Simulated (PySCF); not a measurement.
# From one method to the next for SH, part 3 of 3

PySCF 2.14.0; each run moves one setting of the base script, with the edits that it forces.

## (6) CISD

Run 4 changes step after the SCF: analyze → cisd; frozen orbitals: none → 5.

input.py reads:

```python
from pyscf import gto, scf, ci

mol = gto.M(
    atom='H 0 0 0; S 0 0 1.24',
    basis='def2-tzvpp',
    charge=0,
    spin=1,
    verbose=4,
)
mf = scf.UHF(mol)
mf.kernel()
ci.CISD(mf, frozen=5).kernel()
mf.dip_moment()
print('orbital energies (hartree):', [e[max(0, n-3):n+3].round(4) for e, n in zip(mf.mo_energy, mol.nelec)])
```

Launch:

```sh
$ OMP_NUM_THREADS=1 python input.py
```

The log of the run:

```text
PySCF version 2.14.0

[INPUT] verbose = 4
[INPUT] num. atoms = 2
[INPUT] num. electrons = 17
[INPUT] charge = 0
[INPUT] spin (= nelec alpha-beta = 2S) = 1
[INPUT] symmetry False subgroup None
[INPUT] Mole.unit = angstrom
[INPUT] Symbol           X                Y                Z      unit          X                Y                Z       unit  Magmom
[INPUT]  1 H      0.000000000000   0.000000000000   0.000000000000 AA    0.000000000000   0.000000000000   0.000000000000 Bohr   0.0
[INPUT]  2 S      0.000000000000   0.000000000000   1.240000000000 AA    0.000000000000   0.000000000000   2.343260394461 Bohr   0.0

nuclear repulsion = 6.82809304412903
number of shells = 20
number of NR pGTOs = 79
number of NR cGTOs = 56
basis = def2-tzvpp
ecp = {}

******** <class 'pyscf.scf.uhf.UHF'> ********
method = UHF
initial guess = minao
damping factor = 0
level_shift factor = 0
DIIS = <class 'pyscf.scf.diis.CDIIS'>
diis_start_cycle = 1
diis_space = 8
diis_damp = 0
SCF conv_tol = 1e-09
SCF conv_tol_grad = None
SCF max_cycles = 50
direct_scf = True
direct_scf_tol = 1e-13
number electrons alpha = 9  beta = 8
Set gradient conv threshold to 3.16228e-05
init E= -397.922303248593
[... the frontier-level lines of each cycle are left out ...]

cycle= 1 E= -398.076952204399  delta_E= -0.155  |g|= 0.141  |ddm|= 0.691
cycle= 2 E= -398.091663788518  delta_E= -0.0147  |g|= 0.0504  |ddm|= 0.128
cycle= 3 E= -398.093303126375  delta_E= -0.00164  |g|= 0.0186  |ddm|= 0.0454
cycle= 4 E= -398.093700997933  delta_E= -0.000398  |g|= 0.0054  |ddm|= 0.0245
cycle= 5 E= -398.093744802603  delta_E= -4.38e-05  |g|= 0.00153  |ddm|= 0.00895
cycle= 6 E= -398.093749212962  delta_E= -4.41e-06  |g|= 0.000576  |ddm|= 0.00283
cycle= 7 E= -398.09374992875  delta_E= -7.16e-07  |g|= 0.000236  |ddm|= 0.00119
cycle= 8 E= -398.093750050089  delta_E= -1.21e-07  |g|= 8.46e-05  |ddm|= 0.000567
cycle= 9 E= -398.093750066206  delta_E= -1.61e-08  |g|= 2.87e-05  |ddm|= 0.000234
cycle= 10 E= -398.093750068193  delta_E= -1.99e-09  |g|= 8.76e-06  |ddm|= 7.54e-05
cycle= 11 E= -398.09375006837  delta_E= -1.77e-10  |g|= 2.48e-06  |ddm|= 2.24e-05
Extra cycle  E= -398.093750068378  delta_E= -8.58e-12  |g|= 1.39e-06  |ddm|= 2.63e-06
converged SCF energy = -398.093750068378  <S^2> = 0.76382535  2S+1 = 2.0137779

******** <class 'pyscf.ci.ucisd.UCISD'> ********
CISD nocc = (np.int64(4), np.int64(3)), nmo = (51, 51)
frozen orbitals 5
max_cycle = 50
direct = 0
conv_tol = 1e-09
max_cycle = 50
max_space = 12
lindep = 0
nroots = 1
Init t2, MP2 energy = -0.151199021629823
UCISD converged
E(UCISD) = -398.2625298563442  E_corr = -0.1687797879661311
Dipole moment(X, Y, Z, Debye): -0.00000, -0.00000, -0.91717
orbital energies (hartree): [array([-0.567 , -0.47  , -0.4009,  0.1488,  0.29  ,  0.3847]), array([-0.916 , -0.5444, -0.3798,  0.0084,  0.1576,  0.3064])]
```

It took 2.4 s on 1 thread of Arm Neoverse V1, shared host.

Outcome: E(SCF) = -398.093750 Eh (no change), 11 cycles, E(CISD) − E(SCF) = -0.16878 Eh, ⟨S²⟩ = 0.764, μ = 0.92 D (of the SCF density).

## (7) ROHF

Run 5 changes SCF type: UHF → ROHF.

input.py reads:

```python
from pyscf import gto, scf

mol = gto.M(
    atom='H 0 0 0; S 0 0 1.24',
    basis='def2-tzvpp',
    charge=0,
    spin=1,
    verbose=4,
)
mf = scf.ROHF(mol)
mf.kernel()
mf.analyze()
print('orbital energies (hartree):', mf.mo_energy[..., max(0, mol.nelec[1]-3):mol.nelec[0]+3].round(4))
```

Launch:

```sh
$ OMP_NUM_THREADS=1 python input.py
```

The log of the run:

```text
PySCF version 2.14.0

[INPUT] verbose = 4
[INPUT] num. atoms = 2
[INPUT] num. electrons = 17
[INPUT] charge = 0
[INPUT] spin (= nelec alpha-beta = 2S) = 1
[INPUT] symmetry False subgroup None
[INPUT] Mole.unit = angstrom
[INPUT] Symbol           X                Y                Z      unit          X                Y                Z       unit  Magmom
[INPUT]  1 H      0.000000000000   0.000000000000   0.000000000000 AA    0.000000000000   0.000000000000   0.000000000000 Bohr   0.0
[INPUT]  2 S      0.000000000000   0.000000000000   1.240000000000 AA    0.000000000000   0.000000000000   2.343260394461 Bohr   0.0

nuclear repulsion = 6.82809304412903
number of shells = 20
number of NR pGTOs = 79
number of NR cGTOs = 56
basis = def2-tzvpp
ecp = {}

******** <class 'pyscf.scf.rohf.ROHF'> ********
method = ROHF
initial guess = minao
damping factor = 0
level_shift factor = 0
DIIS = <class 'pyscf.scf.diis.CDIIS'>
diis_start_cycle = 1
diis_space = 8
diis_damp = 0
SCF conv_tol = 1e-09
SCF conv_tol_grad = None
SCF max_cycles = 50
direct_scf = True
direct_scf_tol = 1e-13
num. doubly occ = 8  num. singly occ = 1
Set gradient conv threshold to 3.16228e-05
init E= -397.922303248593
  HOMO = -0.303256212134549  LUMO = 0.121614402499105  gap/eV = 11.56132
cycle= 1 E= -398.0769522044  delta_E= -0.155  |g|= 0.165  |ddm|= 0.691
  HOMO = -0.23719153345062  LUMO = 0.138438839582392  gap/eV = 10.22142
cycle= 2 E= -398.08718227425  delta_E= -0.0102  |g|= 0.0558  |ddm|= 0.127
  HOMO = -0.220308421148168  LUMO = 0.151612226937289  gap/eV = 10.12048
cycle= 3 E= -398.087960771381  delta_E= -0.000778  |g|= 0.0141  |ddm|= 0.0342
  HOMO = -0.218350106779607  LUMO = 0.153295502794254  gap/eV = 10.11299
cycle= 4 E= -398.088085442037  delta_E= -0.000125  |g|= 0.00409  |ddm|= 0.0128
  HOMO = -0.219223765705618  LUMO = 0.153098819941622  gap/eV = 10.13141
cycle= 5 E= -398.088098124804  delta_E= -1.27e-05  |g|= 0.000746  |ddm|= 0.00404
  HOMO = -0.219089116294118  LUMO = 0.153129712294529  gap/eV = 10.12859
cycle= 6 E= -398.088098578168  delta_E= -4.53e-07  |g|= 0.000199  |ddm|= 0.000907
  HOMO = -0.219137119734562  LUMO = 0.153129547957807  gap/eV = 10.12989
cycle= 7 E= -398.088098596465  delta_E= -1.83e-08  |g|= 4.34e-05  |ddm|= 0.000208
  HOMO = -0.219135483600528  LUMO = 0.153128977533704  gap/eV = 10.12983
cycle= 8 E= -398.088098597843  delta_E= -1.38e-09  |g|= 7.84e-06  |ddm|= 6.33e-05
  HOMO = -0.219132699603247  LUMO = 0.153129847054235  gap/eV = 10.12978
cycle= 9 E= -398.088098597889  delta_E= -4.65e-11  |g|= 1.15e-06  |ddm|= 1.03e-05
  HOMO = -0.219133182905281  LUMO = 0.153129844736736  gap/eV = 10.12979
Extra cycle  E= -398.088098597891  delta_E= -1.42e-12  |g|= 4.27e-07  |ddm|= 1.15e-06
converged SCF energy = -398.088098597891
**** SCF Summaries ****
Total Energy =                        -398.088098597890507
Nuclear Repulsion Energy =               6.828093044129034
One-electron Energy =                 -563.700589804688661
Two-electron Energy =                  158.784398162669106
Two-electron Coulomb Energy =          184.185764830846892
DFT Exchange-Correlation Energy =      -25.401366668177786
HOMO-LUMO gap [eV] =                    10.129792946140853
**** MO energy ****
                Roothaan           | alpha              | beta
MO #1   energy= -91.9735319079621  | -91.9776163857716  | -91.9694474301532  occ= 2
MO #2   energy= -8.97995276508958  | -8.98414356816185  | -8.97576196201724  occ= 2
MO #3   energy= -6.66030695782711  | -6.66225042401118  | -6.65836349164302  occ= 2
MO #4   energy= -6.65983817464158  | -6.67877139920183  | -6.64090495020862  occ= 2
MO #5   energy= -6.65799543999126  | -6.6599261748488   | -6.65606470513368  occ= 2
MO #6   energy= -0.958343987386066 | -1.00060182382089  | -0.916086150951248 occ= 2
MO #7   energy= -0.555980133047814 | -0.573190914075902 | -0.538769352019722 occ= 2
MO #8   energy= -0.390819581381351 | -0.403520891163629 | -0.378118271599084 occ= 2
MO #9   energy= -0.219133182905281 | -0.458259766113654 | 0.0199934235560898 occ= 1
MO #10  energy= 0.153129844736736  | 0.148652570022631  | 0.157607119450841  occ= 0
MO #11  energy= 0.298585876409778  | 0.289120906240833  | 0.308050846578754  occ= 0
MO #12  energy= 0.410527294945093  | 0.387027184047694  | 0.434027380563728  occ= 0
MO #13  energy= 0.418768675119566  | 0.415504731486038  | 0.422032618753107  occ= 0
MO #14  energy= 0.448079812981593  | 0.439669902558522  | 0.456489723404641  occ= 0
MO #15  energy= 0.49024584439901   | 0.45657871243546   | 0.523912981359157  occ= 0
MO #16  energy= 0.492791786560376  | 0.488224249975088  | 0.497359323145688  occ= 0
MO #17  energy= 0.534223674344409  | 0.498923786177371  | 0.56952356251143   occ= 0
MO #18  energy= 0.5343441041533    | 0.50063717282575   | 0.568051035480846  occ= 0
MO #19  energy= 0.678075964472875  | 0.669172992207456  | 0.6869789367383    occ= 0
MO #20  energy= 0.861341119275263  | 0.853983009973644  | 0.868699228576881  occ= 0
MO #21  energy= 1.05792931563602   | 1.04841071378627   | 1.06744791541837   occ= 0
MO #22  energy= 1.06975568841616   | 1.0678086200452    | 1.07170275678708   occ= 0
MO #23  energy= 1.41136077430341   | 1.40385834098325   | 1.41886320762352   occ= 0
MO #24  energy= 1.70178940766489   | 1.68592369800339   | 1.71765511763745   occ= 0
MO #25  energy= 1.72190118653082   | 1.71892037578876   | 1.72488199727284   occ= 0
MO #26  energy= 1.73290057518062   | 1.7173712823979    | 1.74842986796331   occ= 0
MO #27  energy= 1.73291102117821   | 1.71697684910961   | 1.74884519324682   occ= 0
MO #28  energy= 1.88998654980625   | 1.88588144413717   | 1.89409165547533   occ= 0
MO #29  energy= 1.9023446377713    | 1.88642373875647   | 1.91826553678609   occ= 0
MO #30  energy= 1.90307761635705   | 1.88837249816188   | 1.91778273455216   occ= 0
MO #31  energy= 1.92916799363624   | 1.90797183466997   | 1.95036415251985   occ= 0
MO #32  energy= 1.92929863963951   | 1.9079948281369    | 1.95060245114206   occ= 0
MO #33  energy= 2.02677630606839   | 2.02120255650575   | 2.03235005563104   occ= 0
MO #34  energy= 2.05958567105499   | 2.03104542560435   | 2.08812591500125   occ= 0
MO #35  energy= 2.080165722561     | 2.07575791874062   | 2.08457352638142   occ= 0
MO #36  energy= 2.21033668279406   | 2.19368515119354   | 2.22698821488728   occ= 0
MO #37  energy= 2.23242705179765   | 2.22898450896303   | 2.23586959463228   occ= 0
MO #38  energy= 2.41531101015954   | 2.41060560780586   | 2.42001641251312   occ= 0
MO #39  energy= 2.96467033486305   | 2.96110067052139   | 2.96823999920472   occ= 0
MO #40  energy= 3.6146374171224    | 3.61223729308856   | 3.61703754115626   occ= 0
MO #41  energy= 3.61472135807239   | 3.61232207998311   | 3.61712063616173   occ= 0
MO #42  energy= 3.97039839798571   | 3.96762354038402   | 3.97317325558829   occ= 0
MO #43  energy= 3.97890147535529   | 3.9783217730587    | 3.97948117765187   occ= 0
MO #44  energy= 4.36111609524093   | 4.35792811265122   | 4.36430407783046   occ= 0
MO #45  energy= 4.37218535292858   | 4.37142122477704   | 4.37294948108009   occ= 0
MO #46  energy= 4.39267250721964   | 4.39155829483943   | 4.39378671959983   occ= 0
MO #47  energy= 5.10515292438035   | 5.10358826897971   | 5.10671757978098   occ= 0
MO #48  energy= 7.19700178880249   | 7.19180810671892   | 7.20219547088605   occ= 0
MO #49  energy= 7.19730238892038   | 7.19241821807562   | 7.20218655976515   occ= 0
MO #50  energy= 7.32684975342879   | 7.32148940660804   | 7.33221010023775   occ= 0
MO #51  energy= 7.3454364190975    | 7.34429158002544   | 7.34658125816955   occ= 0
MO #52  energy= 7.60610460087792   | 7.60318788387776   | 7.60902131787814   occ= 0
MO #53  energy= 9.49610217748007   | 9.47902121463067   | 9.51318314034769   occ= 0
MO #54  energy= 9.51228539667577   | 9.50998167471661   | 9.5145891186349    occ= 0
MO #55  energy= 9.93939757136977   | 9.93671914118032   | 9.94207600155921   occ= 0
MO #56  energy= 20.9624501440808   | 20.957130053123    | 20.9677702350387   occ= 0
 ** Mulliken pop on meta-lowdin orthogonal AOs  **
 ** Mulliken pop  **
pop of  0 H 1s            0.89448
pop of  0 H 2s            0.01673
pop of  0 H 3s            0.00167
pop of  0 H 2px           0.00055
pop of  0 H 2py           0.00187
pop of  0 H 2pz           0.00652
pop of  0 H 3px           0.00001
pop of  0 H 3py           0.00001
pop of  0 H 3pz           0.00087
pop of  0 H 3dxy          0.00000
pop of  0 H 3dyz          0.00002
pop of  0 H 3dz^2         0.00088
pop of  0 H 3dxz          0.00002
pop of  0 H 3dx2-y2       0.00000
pop of  1 S 1s            2.00000
pop of  1 S 2s            1.99995
pop of  1 S 3s            1.80406
pop of  1 S 4s            0.00651
pop of  1 S 5s            0.00008
pop of  1 S 2px           1.99993
pop of  1 S 2py           2.00000
pop of  1 S 2pz           1.99998
pop of  1 S 3px           1.00183
pop of  1 S 3py           1.99181
pop of  1 S 3pz           1.23714
pop of  1 S 4px           0.00005
pop of  1 S 4py           0.00116
pop of  1 S 4pz           0.00999
pop of  1 S 5px           0.00005
pop of  1 S 5py           0.00011
pop of  1 S 5pz           0.00032
pop of  1 S 6px           0.00004
pop of  1 S 6py           0.00002
pop of  1 S 6pz           0.00038
pop of  1 S 3dxy          0.00000
pop of  1 S 3dyz          0.00123
pop of  1 S 3dz^2         0.01912
pop of  1 S 3dxz          0.00069
pop of  1 S 3dx2-y2       0.00003
pop of  1 S 4dxy          0.00000
pop of  1 S 4dyz          0.00003
pop of  1 S 4dz^2         0.00036
pop of  1 S 4dxz          0.00001
pop of  1 S 4dx2-y2       0.00000
pop of  1 S 5dxy          0.00000
pop of  1 S 5dyz          0.00004
pop of  1 S 5dz^2         0.00011
pop of  1 S 5dxz          0.00002
pop of  1 S 5dx2-y2       0.00000
pop of  1 S 4f-3          0.00008
pop of  1 S 4f-2          0.00000
pop of  1 S 4f-1          0.00024
pop of  1 S 4f+0          0.00079
pop of  1 S 4f+1          0.00000
pop of  1 S 4f+2          0.00003
pop of  1 S 4f+3          0.00018
 ** Mulliken atomic charges  **
charge of    0H =      0.07637
charge of    1S =     -0.07637
Dipole moment(X, Y, Z, Debye):  0.00000, -0.00000, -0.92041
orbital energies (hartree): [-0.9583 -0.556  -0.3908 -0.2191  0.1531  0.2986  0.4105]
```

Run time: 1 s. Hardware: 1 thread of Arm Neoverse V1, shared host.

This run: E(SCF) = -398.088099 Eh (+0.1538 eV from the base), 9 cycles, μ = 0.92 D.

## (8) Side by side

This closing draws on all 3 parts.

```
          run  E(SCF) (hartree)  from base (eV)  cycles  gap, α spin (eV)  SCF dipole (D)                               after the SCF
         base       -398.093750               0      11             14.96            0.92                                         n/a
hcth407 (UKS)       -398.806229  not comparable      10              6.82            0.86                                         n/a
      CCSD(T)       -398.093750          0.0000      11             14.96            0.92  CCSD(T) correlation -4.952 eV, core frozen
     gradient       -398.093750          0.0000      11             14.96            0.92                                         n/a
         CISD       -398.093750          0.0000      11             14.96            0.92     CISD correlation -4.593 eV, core frozen
         ROHF       -398.088099         +0.1538       9               n/a            0.92                                         n/a
```

Wall time on 1 thread of Arm Neoverse V1, shared host, start-up included: base 1.1 s; hcth407 (UKS) 2.4 s; CCSD(T) 4.8 s; gradient 1.5 s; CISD 2.4 s; ROHF 1 s.

In words: On the same reference and core, CCSD(T) gains 4.95 eV in 4.8 s; CISD reaches 93 % of that in 2.4 s. Total energies of different functionals can't be compared with each other; differences within one functional can. The dearest run is “CCSD(T)”, at 4.8 s against 1.1 s.
